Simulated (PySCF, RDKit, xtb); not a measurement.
# Which structure has the formula CH3BMg?

Only the formula CH3BMg is given. Aim: find the structure of lowest free energy at 298.15 K, then its properties.

The funnel: GFN2-xTB relaxations, single points with a density functional, relaxations at B3LYP-D4/def2-SVP, harmonic vibrations (at GFN2-xTB), and a last energy at a higher level. All values are calculated.

3 further runs of the same task are left out: 1 that didn't finish, 2 set aside as unsound or not needed.

### Step 1. Possible bonding patterns

All bonding patterns within simple valence rules are listed by program: one Lewis structure each, at most two rings and one unusual centre or charged pair. O–O, O–halogen and N–halogen bonds and N–N–N chains are not drawn. That gives 13 candidates.

```csv
label,SMILES,spin
c078,[BH]1[CH2][Mg]1,singlet
c127,[BH2][Mg][CH],singlet
c156,[B+]1[CH2][MgH-]1,singlet
c242,B=[CH][MgH],singlet
c256,[CH+]=[BH-][MgH],singlet
c332,[B][CH2][MgH],triplet
c422,[BH2-]1[CH+][Mg]1,singlet
c603,[B][Mg][CH3],triplet
c661,[B][CH2][MgH],singlet
c708,[BH2-]=[C+][MgH],singlet
c709,C=[B][MgH],singlet
c866,[BH2][Mg][CH],triplet
c869,[B][Mg][CH3],singlet
```

Candidates are built by distance geometry, with a force field where one applies, in up to four conformers (letters a to d). 10 starts with atoms placed at random are added, to find patterns that the rules miss.

### Step 2. Cheap relaxation of all starts

All 26 starts are relaxed the same way. One of them, c661a (enumerated, embedded by distance geometry and UFF), in full:

start.xyz

```xyz
6
c661a
C      0.374704    -2.070216    -0.302702
B      0.083712    -1.466533     1.130690
Mg    -1.143333    -1.420815    -1.746522
H      0.350485    -3.168261    -0.250380
H      1.371453    -1.763286    -0.711402
H     -2.389804    -0.836145    -2.876139
```

On the command line:

```console
xtb start.xyz --gfn 2 --opt
```

The log of the run, cut to the lines that bear on the results:

```text
* xtb version 6.7.1
[...]
          :  # basis functions                  21          :
[...]
          :  # electrons                        12          :
[...]
          :  Hamiltonian                  GFN2-xTB          :
[...]
          :  net charge                          0          :
          :  unpaired electrons                  0          :
[...]
   *** convergence criteria satisfied after 27 iterations ***
[...]
   *** GEOMETRY OPTIMIZATION CONVERGED AFTER 31 ITERATIONS ***
[...]
   *** convergence criteria satisfied after 3 iterations ***
[...]
         ::                     SUMMARY                     ::
         :::::::::::::::::::::::::::::::::::::::::::::::::::::
         :: total energy              -5.337853123710 Eh    ::
         :: gradient norm              0.000370956438 Eh/a0 ::
         :: HOMO-LUMO gap              3.063410610162 eV    ::
         ::.................................................::
         :: SCC energy                -5.424436299980 Eh    ::
         :: -> isotropic ES            0.034122525567 Eh    ::
         :: -> anisotropic ES          0.010040478547 Eh    ::
         :: -> anisotropic XC         -0.002958983907 Eh    ::
         :: -> dispersion             -0.002360049652 Eh    ::
         :: repulsion energy           0.086583176270 Eh    ::
         :: add. restraining           0.000000000000 Eh    ::
         :: total charge              -0.000000000000 e     ::
         :::::::::::::::::::::::::::::::::::::::::::::::::::::
[...]
         6        2.0000           -0.3351911              -9.1210 (HOMO)
         7                         -0.2226128              -6.0576 (LUMO)
[...]
          | TOTAL ENERGY               -5.337853123710 Eh   |
          | GRADIENT NORM               0.000370956438 Eh/α |
          | HOMO-LUMO GAP               3.063410610162 eV   |
           -------------------------------------------------
[...]
```

### Step 3. Distinct minima at GFN2-xTB

26 of the 26 relaxations converged; the search merged 14 into others by its test of bonds and energy. 12 distinct structures remain:

```csv
label,start,SMILES after,spin,energy (kcal/mol),note
c078a,drawn and random,[CH2][BH][Mg] ‡,singlet,0.0,bonds changed
c242a,drawn and random,[BH]1[CH][MgH]1 ‡,singlet,0.2,bonds changed
c156a,drawn and random,C=[B][MgH],singlet,12.2,bonds changed
c574,random and drawn,[BH2][CH][Mg] ‡,singlet,12.3,
c426,random,[BH][CH][H][Mg] ‡,singlet,26.0,
c866a,drawn,B[CH][Mg],triplet,46.5,bonds changed
c157,random,[BH][C][Mg].[H][H] ‡,singlet,66.4,loosely bound
c332b,drawn,C=[B][MgH],triplet,74.3,bonds changed
c332a,drawn,C=[B][MgH],triplet,74.6,bonds changed
c869a,drawn,[B][Mg][CH3],singlet,111.9,
c603b,drawn,[B][Mg][CH3],triplet,121.2,
c603a,drawn,[B][Mg][CH3],triplet,122.1,
```

‡ marks the bonded skeleton alone, with all bonds drawn single: no Lewis structure was assigned that passes a check against the bond lengths.

GFN2-xTB has no spin polarisation, so it can't rank spin states and is rough for open shells.

### Step 4. Screening with a density functional

A choice of the minima (the low ones first, few conformers of a pattern, up to a cap) and the lowest that fell apart get a single point at r2SCAN-D4/def2-SVP on the tight-binding geometry, and one at HF/STO-3G for comparison. Some singlets are also tried as triplets at the same geometry (label ending in t). The first, c078a:

calc.py

```python
from pyscf import gto, dft

mol = gto.Mole()
mol.atom = '''
C       -0.718518      -2.304329      -0.495257
B        0.032984      -1.133458      -0.793867
Mg       1.179649      -1.552331      -2.438189
H        0.111449      -0.053532      -0.309461
H       -1.419102      -2.383211       0.329887
H       -0.674034      -3.246449      -1.058599
'''
mol.spin = 0
mol.verbose = 3
mol.max_memory = 3720
mol.basis = 'def2-svp'
mol.build()

calc0 = dft.RKS(mol)
calc0.xc = 'r2scan'
calc0 = calc0.density_fit(auxbasis='def2-universal-jkfit')
calc0.max_cycle = 100
calc0.grids.level = 3
calc0.disp = 'd4'
calc0.conv_tol = 1e-09
calc0.kernel()
if not calc0.converged:
    calc0 = calc0.newton().run(calc0.mo_coeff, calc0.mo_occ)

e_tot = calc0.e_tot
print('Final energy', e_tot)
```

On the command line:

```console
OMP_NUM_THREADS=2 python calc.py
```

The log of the run:

```text
<dir> SyntaxWarning: invalid escape sequence '\W'
  S = {(paw_set(r)[0], bool(re.search(r"spin_orbit\W+true|paw_fr", str((r.get("files") or {}).get("input") or "")) or re.search("(?i)spin.orbit\W+(value\W+)?(true|yes)|value\W+spin-orbit", json.dumps(r.get("inputs"), default=str)))) for r in records}
converged SCF energy = -264.548542514002
Final energy -264.54854251400195
```

Run time: 6.3 s. Hardware: 2 threads of Arm Neoverse N1, shared host; peak memory 0.31 GiB.

Relative energies in kcal/mol, each column from its lowest structure that stays in one piece:

```csv
label,SMILES,spin,GFN2-xTB,HF/STO-3G,r2SCAN-D4/def2-SVP
c242a,[BH]1[CH][MgH]1 ‡,singlet,0.2,0.0,0.0
c078a,[CH2][BH][Mg] ‡,singlet,0.0,26.1,10.1
c156a,C=[B][MgH],singlet,12.2,14.3,13.2
c866a,B[CH][Mg],triplet,46.5,17.5,16.4
c574,[BH2][CH][Mg] ‡,singlet,12.3,34.8,20.4
c426,[BH][CH][H][Mg] ‡,singlet,26.0,80.0,26.2
c078at,[CH2][BH][Mg] ‡,triplet,–,–,38.0
c156at,C=[B][MgH],triplet,–,–,60.7
c242at,[BH]1[CH][MgH]1 ‡,triplet,–,–,72.4
```

‡ marks the bonded skeleton alone, with all bonds drawn single: no Lewis structure was assigned that passes a check against the bond lengths.

### Step 5. Refinement at B3LYP-D4/def2-SVP

4 candidates are relaxed at B3LYP-D4/def2-SVP (chosen among the lowest in one piece, with other spins of them). The first, c242a:

job.py

```python
from pyscf import gto, dft
from pyscf.geomopt.geometric_solver import kernel as optimise

system = gto.M(
    atom=[
    ('C', (0.182526, -2.735990, -0.574202)),
    ('B', (0.642947, -1.584903, -0.048026)),
    ('Mg', (-1.132591, -1.298761, -1.444337)),
    ('H', (1.111151, -0.646996, 0.455128)),
    ('H', (0.094884, -3.786622, -0.782340)),
    ('H', (-2.349036, -0.692956, -2.351751)),
],
    spin=0,
    basis='def2-svp',
    charge=0,
    max_memory=3720,
    verbose=3,
)

mf = dft.RKS(system)
mf.xc = 'b3lyp'
mf = mf.density_fit(auxbasis='def2-universal-jkfit')
mf.grids.level = 3
mf.conv_tol = 1e-09
mf.max_cycle = 100
mf.disp = 'd4'
converged, mol_eq = optimise(mf, maxsteps=120, convergence_set='GAU')
print('converged:', converged)
print(mol_eq.tostring())

mf.reset(mol_eq)
system = mol_eq
mf.kernel()
if not mf.converged:
    mf = mf.newton().run(mf.mo_coeff, mf.mo_occ)
etot = mf.e_tot
print('E(%s) = %.9f' % ('B3LYP', etot))
```

On the command line:

```console
OMP_NUM_THREADS=2 python job.py
```

The log of the run:

```text
<dir> SyntaxWarning: invalid escape sequence '\W'
  S = {(paw_set(r)[0], bool(re.search(r"spin_orbit\W+true|paw_fr", str((r.get("files") or {}).get("input") or "")) or re.search("(?i)spin.orbit\W+(value\W+)?(true|yes)|value\W+spin-orbit", json.dumps(r.get("inputs"), default=str)))) for r in records}

#|     Arguments passed to driver run_optimizer():      |#
convergence_set           GAU
maxiter                   120
----------------------------------------------------------
Custom engine selected.
Bonds will be generated from interatomic distances less than 1.20 times sum of covalent radii
18 internal coordinates being used (instead of 18 Cartesians)
Internal coordinate system (atoms numbered from 1):
Distance 1-2
Distance 1-3
Distance 1-5
Distance 2-3
Distance 2-4
Distance 3-6
Angle 2-1-5
Angle 3-1-5
Angle 3-2-4
Angle 1-3-6
LinearAngleX 1-2-4
LinearAngleY 1-2-4
LinearAngleX 2-3-6
LinearAngleY 2-3-6
Out-of-Plane 1-2-3-5
Out-of-Plane 2-1-3-4
Out-of-Plane 3-1-2-6
Dihedral 5-1-2-3
Dihedral 2-1-3-6
Dihedral 5-1-3-2
Dihedral 5-1-3-6
Dihedral 4-2-3-1
Translation-X 1-6
Translation-Y 1-6
Translation-Z 1-6
Rotation-A 1-6
Rotation-B 1-6
Rotation-C 1-6
> ===== Optimization Info: ====
> Job type: Energy minimization
> Maximum number of optimization cycles: 120
> Initial / maximum trust radius (Angstrom): 0.100 / 0.300
> Convergence Criteria:
> Will converge when all 5 criteria are reached:
>  |Delta-E| < 1.00e-06
>  RMS-Grad  < 3.00e-04
>  Max-Grad  < 4.50e-04
>  RMS-Disp  < 1.20e-03
>  Max-Disp  < 1.80e-03
> === End Optimization Info ===

Geometry optimization cycle 1
Cartesian coordinates (Angstrom)
 Atom        New coordinates             dX        dY        dZ
   C   0.182526  -2.735990  -0.574202    0.000000  0.000000  0.000000
   B   0.642947  -1.584903  -0.048026    0.000000  0.000000  0.000000
  Mg  -1.132591  -1.298761  -1.444337    0.000000  0.000000  0.000000
   H   1.111151  -0.646996   0.455128    0.000000  0.000000  0.000000
   H   0.094884  -3.786622  -0.782340    0.000000  0.000000  0.000000
   H  -2.349036  -0.692956  -2.351751    0.000000  0.000000  0.000000

WARN: Mole.unit (angstrom) is changed to Bohr

converged SCF energy = -264.671894884482
--------------- DFRKS_Scanner gradients ---------------
         x                y                z
0 C    -0.0130825486    -0.0213355430    -0.0135355151
1 B    -0.0101356255     0.0331057256    -0.0037764164
2 Mg     0.0078269681     0.0055013587     0.0071096949
3 H     0.0003781849    -0.0155533724    -0.0017438519
4 H     0.0069524811     0.0047321002     0.0062773575
5 H     0.0080661982    -0.0064770292     0.0056409480
----------------------------------------------
cycle 1: E = -264.671894884  dE = -264.672  norm(grad) = 0.0515624
Step    0 : Gradient = 2.105e-02/3.483e-02 (rms/max) Energy = -264.6718948845
Hessian Eigenvalues: 2.33966e-02 3.17027e-02 4.99633e-02 ... 2.75948e-01 3.66510e-01 5.38586e-01

Geometry optimization cycle 2
Cartesian coordinates (Angstrom)
 Atom        New coordinates             dX        dY        dZ
   C   0.200744  -2.720313  -0.556662    0.018218  0.015677  0.017540
   B   0.698918  -1.613453  -0.006006    0.055971 -0.028550  0.042020
  Mg  -1.153986  -1.323843  -1.464927   -0.021395 -0.025082 -0.020590
   H   1.147516  -0.630032   0.486876    0.036365  0.016964  0.031748
   H   0.062188  -3.766078  -0.805664   -0.032696  0.020544 -0.023324
   H  -2.405857  -0.690811  -2.397380   -0.056821  0.002145 -0.045629
converged SCF energy = -264.677336941967
--------------- DFRKS_Scanner gradients ---------------
         x                y                z
0 C    -0.0010523643     0.0029396912    -0.0005681730
1 B    -0.0131598822    -0.0006422116    -0.0107031325
2 Mg     0.0063487201     0.0038056546     0.0057163347
3 H     0.0035590872    -0.0023377075     0.0025652941
4 H     0.0040624831    -0.0016848658     0.0030960758
5 H     0.0002483924    -0.0020913392    -0.0001183783
----------------------------------------------
cycle 2: E = -264.677336942  dE = -0.00544206  norm(grad) = 0.0210661
Step    1 : Displace = 5.489e-02/7.563e-02 (rms/max) Trust = 1.000e-01 (=) Grad = 8.600e-03/1.698e-02 (rms/max) E (change) = -264.6773369420 (-5.442e-03) Quality = 1.359
Hessian Eigenvalues: 2.33962e-02 3.17027e-02 4.99632e-02 ... 2.88893e-01 3.70091e-01 6.04427e-01

Geometry optimization cycle 3
Cartesian coordinates (Angstrom)
 Atom        New coordinates             dX        dY        dZ
   C   0.212850  -2.704965  -0.543976    0.012107  0.015348  0.012685
   B   0.759106  -1.630908   0.040932    0.060189 -0.017455  0.046938
  Mg  -1.171248  -1.362883  -1.484176   -0.017261 -0.039040 -0.019249
   H   1.167902  -0.612002   0.505884    0.020387  0.018030  0.019009
   H   0.011490  -3.728916  -0.841306   -0.050698  0.037162 -0.035642
   H  -2.431314  -0.703375  -2.419506   -0.025457 -0.012565 -0.022125
converged SCF energy = -264.679577773013
--------------- DFRKS_Scanner gradients ---------------
         x                y                z
0 C     0.0006595632     0.0004869506     0.0005167929
1 B    -0.0043044883    -0.0028051343    -0.0038141159
2 Mg     0.0033532802     0.0020851874     0.0030617250
3 H     0.0016209019     0.0017348984     0.0015220349
4 H     0.0007892792    -0.0012117307     0.0004998083
5 H    -0.0020954638    -0.0002973362    -0.0017749644
----------------------------------------------
[... 13 lines left out ...]
converged SCF energy = -264.679883922826
[... 22 lines left out ...]
converged SCF energy = -264.679948935994
[... 22 lines left out ...]
converged SCF energy = -264.680022996298
[... 22 lines left out ...]
converged SCF energy = -264.680078018507
[... 22 lines left out ...]
converged SCF energy = -264.680100609173
[... 13 lines left out ...]
Geometry optimization cycle 9
Cartesian coordinates (Angstrom)
 Atom        New coordinates             dX        dY        dZ
   C   0.201264  -2.684373  -0.547944   -0.001058 -0.000287 -0.000582
   B   0.773159  -1.627455   0.054243   -0.001122 -0.000358 -0.000639
  Mg  -1.215702  -1.437974  -1.530410   -0.001292  0.000024 -0.000955
   H   1.178691  -0.612439   0.516360   -0.000142 -0.000355  0.000062
   H   0.018263  -3.715291  -0.831996    0.003782 -0.002305  0.002976
   H  -2.427174  -0.655963  -2.409302   -0.001978  0.004157 -0.001071
converged SCF energy = -264.680105521803
--------------- DFRKS_Scanner gradients ---------------
         x                y                z
0 C     0.0004102034    -0.0001095912     0.0003016227
1 B    -0.0003534549     0.0002511115    -0.0002599551
2 Mg    -0.0000136364    -0.0001862089    -0.0000135127
3 H     0.0001150020    -0.0001061157     0.0000794511
4 H    -0.0001928446     0.0000883574    -0.0001430457
5 H     0.0000486341     0.0000553503     0.0000353011
----------------------------------------------
cycle 9: E = -264.680105522  dE = -4.91263e-06  norm(grad) = 0.000815347
Step    8 : Displace = 3.057e-03/5.741e-03 (rms/max) Trust = 3.000e-01 (=) Grad = 3.329e-04/5.208e-04 (rms/max) E (change) = -264.6801055218 (-4.913e-06) Quality = 1.324
Hessian Eigenvalues: 1.53656e-02 2.34501e-02 3.17037e-02 ... 2.95023e-01 3.70074e-01 6.16962e-01

Geometry optimization cycle 10
Cartesian coordinates (Angstrom)
 Atom        New coordinates             dX        dY        dZ
   C   0.200111  -2.684206  -0.548511   -0.001153  0.000167 -0.000566
   B   0.773051  -1.628232   0.054428   -0.000108 -0.000777  0.000185
  Mg  -1.216374  -1.436737  -1.530676   -0.000672  0.001238 -0.000266
   H   1.178342  -0.612663   0.516335   -0.000349 -0.000225 -0.000026
   H   0.020166  -3.716366  -0.830323    0.001903 -0.001075  0.001673
   H  -2.428690  -0.654339  -2.410345   -0.001516  0.001624 -0.001043
converged SCF energy = -264.680108047903
--------------- DFRKS_Scanner gradients ---------------
         x                y                z
0 C     0.0003918070     0.0000225864     0.0003059672
1 B    -0.0004147134    -0.0000302910    -0.0003418789
2 Mg     0.0001186580    -0.0001765246     0.0000940895
3 H     0.0001480921     0.0000269214     0.0001203261
4 H    -0.0001130660     0.0000112742    -0.0000910331
5 H    -0.0001167605     0.0001382625    -0.0000874117
----------------------------------------------
cycle 10: E = -264.680108048  dE = -2.5261e-06  norm(grad) = 0.000830807
Step    9 : Displace = 1.698e-03/3.121e-03 (rms/max) Trust = 3.000e-01 (=) Grad = 3.392e-04/5.383e-04 (rms/max) E (change) = -264.6801080479 (-2.526e-06) Quality = 1.465
Hessian Eigenvalues: 1.43118e-02 2.34495e-02 3.08312e-02 ... 3.04419e-01 3.71576e-01 6.31717e-01

Geometry optimization cycle 11
Cartesian coordinates (Angstrom)
 Atom        New coordinates             dX        dY        dZ
   C   0.198022  -2.683282  -0.549489   -0.002089  0.000924 -0.000978
   B   0.773414  -1.629340   0.055204    0.000363 -0.001108  0.000776
  Mg  -1.217616  -1.435165  -1.531280   -0.001242  0.001571 -0.000604
   H   1.177878  -0.612987   0.516461   -0.000464 -0.000324  0.000126
   H   0.021798  -3.716905  -0.828554    0.001632 -0.000539  0.001769
   H  -2.430272  -0.653078  -2.411505   -0.001582  0.001261 -0.001159
converged SCF energy = -264.68011043519
--------------- DFRKS_Scanner gradients ---------------
         x                y                z
0 C     0.0002529143     0.0000913565     0.0002053857
1 B    -0.0003003547    -0.0002111929    -0.0002685859
2 Mg     0.0001594764    -0.0001058158     0.0001349739
3 H     0.0001050485     0.0001094293     0.0000928945
4 H    -0.0000256165    -0.0000373673    -0.0000293813
5 H    -0.0001775202     0.0001442521    -0.0001351696
----------------------------------------------
cycle 11: E = -264.680110435  dE = -2.38729e-06  norm(grad) = 0.000693862
Step   10 : Displace = 1.899e-03/3.064e-03 (rms/max) Trust = 3.000e-01 (=) Grad = 2.833e-04/4.549e-04 (rms/max) E (change) = -264.6801104352 (-2.387e-06) Quality = 1.320
Hessian Eigenvalues: 1.21827e-02 2.34536e-02 2.63310e-02 ... 2.99261e-01 3.71108e-01 6.18429e-01

Geometry optimization cycle 12
Cartesian coordinates (Angstrom)
 Atom        New coordinates             dX        dY        dZ
   C   0.196197  -2.682031  -0.550284   -0.001825  0.001251 -0.000795
   B   0.773857  -1.629890   0.056024    0.000443 -0.000549  0.000820
  Mg  -1.218878  -1.434494  -1.532050   -0.001262  0.000671 -0.000769
   H   1.177746  -0.613259   0.516856   -0.000132 -0.000272  0.000396
   H   0.022136  -3.716480  -0.827714    0.000338  0.000425  0.000840
   H  -2.430987  -0.652759  -2.412073   -0.000715  0.000319 -0.000568
converged SCF energy = -264.680111468808
--------------- DFRKS_Scanner gradients ---------------
         x                y                z
0 C     0.0000844531     0.0000587976     0.0000667631
1 B    -0.0001021928    -0.0001633619    -0.0001020222
2 Mg     0.0000867134    -0.0000339273     0.0000840580
3 H     0.0000239948     0.0000825698     0.0000235626
4 H     0.0000137558    -0.0000293726     0.0000027330
5 H    -0.0000931143     0.0000745276    -0.0000752265
----------------------------------------------
cycle 12: E = -264.680111469  dE = -1.03362e-06  norm(grad) = 0.000327435
Step   11 : Displace = 1.229e-03/1.761e-03 (rms/max) Trust = 3.000e-01 (=) Grad = 1.337e-04/2.180e-04 (rms/max) E (change) = -264.6801114688 (-1.034e-06) Quality = 1.175
Hessian Eigenvalues: 1.11927e-02 2.34431e-02 2.76143e-02 ... 2.88302e-01 3.69984e-01 5.97840e-01

Geometry optimization cycle 13
Cartesian coordinates (Angstrom)
 Atom        New coordinates             dX        dY        dZ
   C   0.195362  -2.681184  -0.550564   -0.000835  0.000847 -0.000280
   B   0.773988  -1.629786   0.056430    0.000130  0.000104  0.000406
  Mg  -1.219589  -1.434487  -1.532538   -0.000711  0.000008 -0.000488
   H   1.177949  -0.613393   0.517350    0.000204 -0.000134  0.000494
   H   0.021650  -3.715765  -0.827688   -0.000486  0.000715  0.000026
   H  -2.431159  -0.652979  -2.412254   -0.000172 -0.000220 -0.000182
converged SCF energy = -264.680111679484
--------------- DFRKS_Scanner gradients ---------------
         x                y                z
0 C     0.0000031368     0.0000092431    -0.0000050501
1 B     0.0000057348    -0.0000544120    -0.0000032092
2 Mg     0.0000166262    -0.0000068035     0.0000300800
3 H    -0.0000190113     0.0000294265    -0.0000163407
4 H     0.0000123943    -0.0000070507     0.0000053623
5 H    -0.0000055435     0.0000182242    -0.0000112282
----------------------------------------------
cycle 13: E = -264.680111679  dE = -2.10677e-07  norm(grad) = 8.10403e-05
Step   12 : Displace = 6.646e-04/8.570e-04 (rms/max) Trust = 3.000e-01 (=) Grad = 3.308e-05/5.481e-05 (rms/max) E (change) = -264.6801116795 (-2.107e-07) Quality = 1.000
Hessian Eigenvalues: 1.11927e-02 2.34431e-02 2.76143e-02 ... 2.88302e-01 3.69984e-01 5.97840e-01
Converged! =D

converged: True
C           0.19536237       -2.68118372       -0.55056413
B           0.77398763       -1.62978555        0.05642991
Mg         -1.21958911       -1.43448668       -1.53253768
H           1.17794933       -0.61339348        0.51735019
H           0.02164979       -3.71576466       -0.82768791
H          -2.43115856       -0.65297894       -2.41225447
converged SCF energy = -264.680111679482
E(B3LYP) = -264.680111679
```

It took 39 s on 2 threads of Arm Neoverse N1, shared host; peak memory 0.61 GiB.

Energy change by step (eV): 0.0000, -0.1481, -0.2091, -0.2174, -0.2192, -0.2212, -0.2227, -0.2233, -0.2234, -0.2235, -0.2236, -0.2236, -0.2236.

After the run. Bond lengths: C1–B2 1.345 Å, C1–Mg3 2.126 Å, B2–H4 1.187 Å, C1–H5 1.085 Å, Mg3–H6 1.689 Å. Angles: B2–C1–Mg3 92.1°, C1–B2–H4 172.4°, B2–C1–H5 158.4°, Mg3–C1–H5 109.5°, C1–Mg3–H6 171.6°.

(Continued in part 2 of 3.)
